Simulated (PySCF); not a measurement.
## Frontier levels across methods

Species: trifluoroethylene, C₂HF₃.
Cartesian coordinates in Å at the PBE0-D3(BJ)/def2-SVP level; atoms count from 1:
```xyz
6
C2HF3 angstrom
F      0.9911    1.4613    0.1465
C      0.6715    0.1754    0.0669
C     -0.5935   -0.2139   -0.0617
F     -1.6220    0.5892   -0.1230
F     -0.9423   -1.4743   -0.1414
H      1.4951   -0.5376    0.1127
```

Basis pcSseg-2 throughout (PySCF), one geometry. Geometry: PBE0-D3(BJ)/def2-SVP; no solvent, vibrations or thermal averaging.

Question: How do the orbital energies, the gap and the dipole change with the method?

Answer: 
| method | kind | HOMO (eV) | LUMO (eV) | gap (eV) | μ (D) | SCF cycles |
| --- | --- | --- | --- | --- | --- | --- |
| OPBE | GGA | -6.08 | -0.35 | 5.73 | 1.07 | 16 |
| BLYP | GGA | -6.08 | -0.50 | 5.58 | 1.14 | 15 |
| B97-D | GGA | -6.16 | -0.48 | 5.68 | 1.13 | 16 |
| PBE | GGA | -6.16 | -0.55 | 5.61 | 1.11 | 15 |
| KT2 | GGA | -6.21 | -0.50 | 5.72 | 1.13 | 16 |
| KT3 | GGA | -6.24 | -0.50 | 5.75 | 1.12 | 16 |
| BP86 | GGA | -6.26 | -0.63 | 5.62 | 1.12 | 15 |
| LDA | LDA | -6.39 | -0.84 | 5.55 | 1.17 | 15 |
| B97-2 | global hybrid | -7.29 | 0.42 | 7.71 | 1.22 | 14 |
| B3LYP | global hybrid | -7.37 | 0.15 | 7.52 | 1.24 | 13 |
| PBE0 | global hybrid | -7.56 | 0.48 | 8.04 | 1.23 | 14 |
| mPW1PW91 | global hybrid | -7.59 | 0.45 | 8.05 | 1.24 | 14 |
| BHandHLYP | global hybrid | -8.87 | 1.40 | 10.27 | 1.36 | 12 |
| CAM-B3LYP | range-separated hybrid | -9.02 | 1.56 | 10.58 | 1.30 | 12 |
| wB97X-D | range-separated hybrid | -9.43 | 2.36 | 11.79 | 1.25 | 14 |
| LC-wPBE | range-separated hybrid | -10.33 | 2.72 | 13.04 | 1.29 | 13 |
| HF | Hartree–Fock | -10.70 | 2.97 | 13.66 | 1.46 | 11 |

The HOMO spans 4.62 eV, from OPBE down to HF, and the gap runs from 5.55 eV (LDA) to 13.66 eV (HF). Over the methods OPBE (0 %), BLYP (0 %), B97-D (0 %), PBE (0 %), KT2 (0 %), KT3 (0 %), BP86 (0 %), LDA (0 %), B97-2 (21 %), B3LYP (20 %), PBE0 (25 %), mPW1PW91 (25 %), BHandHLYP (50 %), HF (100 %), a straight line through the gap against the share of exact exchange rises by 0.83 eV for each 10 % (correlation coefficient 0.996). The dipole ranges from 1.07 D (OPBE) to 1.46 D (HF). This basis has no diffuse functions.

Reference dipole: 1.40 D (measured, gas; NIST CCCBDB Release 22 (SRD 101), experimental dipoles); nearest here: BHandHLYP (1.36 D).

Timing: 17 timed runs behind this (inputs of 6 atoms) needed 4.9 to 28 s of wall time each (median 15 s), on one thread of Arm Neoverse N1 or Arm Neoverse V1. Of these: HF/pcSseg-2 NMR shielding, 4.9 s; PBE0/pcSseg-2 NMR shielding, 9.8 s; PBE/pcSseg-2 NMR shielding, 15 s; OPBE/pcSseg-2 NMR shielding, 16 s; B97-2/pcSseg-2 NMR shielding, 19 s; LC-wPBE/pcSseg-2 NMR shielding, 28 s. This isn't a like-for-like benchmark. The hosts were shared, so the times are rough.
